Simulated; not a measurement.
The input, for the program:

```yaml
crystal:
  periodic: [false, false, false]
  atoms:
    - {symbol: Ga, position_ang: [0.000000, 0.000000, 0.000000]}
    - {symbol: H, position_ang: [0.000000, 0.000000, 1.744000]}
basis:
  gaussian: {orbitals: cc-pVDZ}
magnetization: {spin_polarized: false, initial_magnetization: 2}
correlation: {active_space: {ras: {orbitals: [15, 2, 15], electrons: 32, max_holes: 2, max_particles: 2}, fixed_orbitals: true}}
```

```sh
$ dft run in.yaml --threads 1 --pin off --events-out ev --progress --plain --max-ram 2393MiB
```

Log:

```
366 factors; integrals over basis functions are off by at most 1.0e-3 eV
mean field evaluation 1: about -52346.2177 eV, gradient 4.5e0 eV
mean field evaluation 2: about -52346.2234 eV, gradient 4.5e0 eV
mean field evaluation 4: about -52346.6243 eV, gradient 9.9e-1 eV
mean field evaluation 8: about -52346.7011 eV, gradient 2.0e-1 eV
mean field evaluation 16: about -52346.2841 eV, gradient 4.5e0 eV
mean field -52346.70277572 eV, -1923.7058451383 hartree, gradient 1.9e-6 eV, S^2 2.000000; 2 other end points of the search recorded, 0 dependent functions left out
reference -52346.70277572 eV, -1923.7058451383 hartree; 17, 15 occupied and 15, 17 virtual orbitals, 366 factors
state -52348.79636608 eV, -1923.7827831648 hartree
Total energy: -52348.79636608 eV, -1923.7827831648 hartree
```

Natural occupations: 2.0000 2.0000 2.0000 2.0000 2.0000 1.9999 1.9998 1.9997 1.9997 1.9981 1.9981 1.9981 1.9979 1.9978 1.9354 0.9945 0.9896 0.0318 0.0181 0.0082 0.0069 0.0053 0.0049 0.0049.

Ran on 1 thread of Arm Neoverse V2, shared host: 21 s wall, 0.16 GiB peak host memory.
